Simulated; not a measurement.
Input (PBE0/def2-TZVPD):

Input:
```yaml
crystal:
  periodic: [false, false, false]
  atoms:
    - {symbol: C, position_ang: [0.02626120, 0.80023624, -0.00162620]}
    - {symbol: N, position_ang: [-0.02330573, -0.71017665, 0.00144319]}
    - {symbol: H, position_ang: [-0.99358514, 1.17371220, -0.00278660]}
    - {symbol: H, position_ang: [-0.51214923, -1.06595556, 0.82736530]}
    - {symbol: H, position_ang: [-0.51150715, -1.06933122, -0.82339698]}
    - {symbol: H, position_ang: [0.55255591, 1.12478962, 0.89126304]}
    - {symbol: H, position_ang: [0.55325085, 1.12113599, -0.89542565]}
    - {symbol: H, position_ang: [0.91700769, -1.11453191, 0.00263580]}
basis:
  gaussian:
    orbitals: def2-TZVPD
hamiltonian:
  xc: {name: PBE0}
total_charge: 1
output: {forces: true}
```

Output:

```
Functional definition: PBE0
integrals: 0.03 GiB planned
659 factors; their error is unknown
mean field: 0.37 GiB planned
mean field evaluation 1: about -2604.3443 eV, gradient 7.7e1 eV
mean field evaluation 2: about -2600.8433 eV, gradient 8.4e1 eV
mean field evaluation 4: about -2615.9552 eV, gradient 3.6e0 eV
mean field evaluation 8: about -2615.9619 eV, gradient 4.3e-2 eV
mean field -2615.96191731 eV, -96.1348272983 hartree, gradient 2.4e-5 eV, S^2 0.000000; 0 other end points of the search recorded, 0 dependent functions left out
the calculation of the forces begins
reference -2615.96194010 eV, -96.1348281361 hartree; 9, 9 occupied and 119, 119 virtual orbitals, 659 factors
Total energy: -2615.96194010 eV, -96.1348281361 hartree
Atom 0 at     0.026261     0.800236    -0.001626 Å, force    -0.012698    -0.386819     0.000786 eV/Å
Atom 1 at    -0.023306    -0.710177     0.001443 Å, force     0.008671     0.263888    -0.000536 eV/Å
Atom 2 at    -0.993585     1.173712    -0.002787 Å, force    -0.044955     0.013904    -0.000046 eV/Å
Atom 3 at    -0.512149    -1.065956     0.827365 Å, force     0.021565     0.027810    -0.035779 eV/Å
Atom 4 at    -0.511507    -1.069331    -0.823397 Å, force     0.021537     0.027957     0.035682 eV/Å
Atom 5 at     0.552556     1.124790     0.891263 Å, force     0.023075     0.011756     0.039293 eV/Å
Atom 6 at     0.553251     1.121136    -0.895426 Å, force     0.023105     0.011595    -0.039322 eV/Å
Atom 7 at     0.917008    -1.114532     0.002636 Å, force    -0.040299     0.029910    -0.000077 eV/Å
Dipole moment:    -0.014838    -0.452156     0.000919 e Å
```

It need not be the lowest isomer of its formula.
